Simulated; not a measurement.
Input (RI-MP2/def2-TZVPP): A basis named .json is the Basis Set Exchange file of that set.

Input:
```yaml
crystal:
  periodic: [false, false, false]
  atoms:
    - {symbol: C, position_ang: [-0.09071946, 0.00000000, 0.00000000]}
    - {symbol: H, position_ang: [0.27215839, 0.00000000, -1.03552753]}
    - {symbol: H, position_ang: [0.27215839, 0.00000000, 1.03552753]}
basis:
  gaussian:
    orbitals: def2-TZVPP
    fitting: {mean_field: def2-universal-jkfit, correlation: def2-TZVPP-RIFIT.json}
total_charge: 1
magnetization: {spin_polarized: true, initial_magnetization: 1}
correlation: {method: mp2, electrons: outside_noble_gas}
```

Output:

```
WARN dft: RAYON_NUM_THREADS=1 ignored (pool sized by the plan → 1); use --threads N
Functional definition: HF
integrals: 0.00 GiB planned
111 factors; integrals over basis functions are off by at most 9.9e-1 eV
136 factors; integrals over basis functions are off by at most 6.8e-1 eV
mean field: 0.06 GiB planned
mean field evaluation 1: about -1049.3685 eV, gradient 8.8e0 eV
mean field evaluation 2: about -1049.8132 eV, gradient 2.3e0 eV
mean field evaluation 4: about -1049.8741 eV, gradient 3.0e-1 eV
mean field evaluation 8: about -1049.0021 eV, gradient 4.2e-1 eV
mean field evaluation 16: about -1049.8755 eV, gradient 1.2e-1 eV
mean field -1049.87556854 eV, -38.5822155127 hartree, gradient 1.6e-6 eV, S^2 0.756090; 6 other end points of the search recorded, 0 dependent functions left out
1 core orbitals not correlated
reference -1049.87556854 eV, -38.5822155127 hartree; 3, 2 occupied and 55, 56 virtual orbitals, 136 factors
second order -2.57254724 eV of doubles, -0.00000000 eV of singles
Total energy: -1052.44811578 eV, -38.6767548801 hartree
```
